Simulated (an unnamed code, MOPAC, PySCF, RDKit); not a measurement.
Dimer: CH4 (SMILES C) (first 5 atoms) with C2H6 (SMILES CC); geometry from B3LYP-D3(BJ)/def2-TZVP, rigid monomers moved along the line of their centres of mass till C1···H9 is 2.77 Å.
(charge 0, multiplicity 1):
```xyz
13

C     -0.02753     0.02288     0.12921
H     -0.98491    -0.49550     0.09257
H      0.26732     0.31150    -0.87885
H     -0.11932     0.91198     0.75091
H      0.72671    -0.63828     0.55383
C     -0.39969    -0.65254     3.62680
C      0.42691     0.62982     3.60072
H      0.19722    -1.50240     3.96439
H     -0.78677    -0.89426     2.63544
H     -1.25322    -0.56074     4.30169
H      0.81281     0.87407     4.59255
H     -0.16936     1.47926     3.26100
H      1.28119     0.53788     2.92733
```

Counterpoise-corrected where a basis set is named; no monomer relaxation. Rows marked so take none.

Rows in 6-311+G**, 6-31G* carry no dispersion term and start afresh at each structure (6-31G* with six Cartesian d functions). The state that PM3 reach isn't checked.

Programs: unnamed code (Gaussian orbitals); MOPAC for PM3 (differences of heats of formation); PySCF for 6-311+G** rows, 6-31G* rows, the dispersion terms; RDKit for the force fields. Each number belongs to the level named beside it.

```
level                              interaction energy (meV)
---------------------------------  ------------------------
MMFF94                                                  6.8
PM3                                                   -40.6
r2SCAN-D3(BJ)/def2-TZVPPD                             -20.2
B3LYP/6-311+G** (no counterpoise)                      54.0
B3LYP/def2-TZVPPD                                      54.8
B3LYP-D4/def2-TZVPPD                                      ?
PBE0/def2-TZVPPD                                          ?
M06-2X/6-31G* (no counterpoise)                       -40.1
wB97M-V/def2-TZVPPD                                   -20.5
```

Problem. Fill in the missing entries.

Solution. 
- B3LYP-D4/def2-TZVPPD, interaction energy (meV): -13.6
- PBE0/def2-TZVPPD, interaction energy (meV): 21.7

The unnamed code is an electronic-structure program.
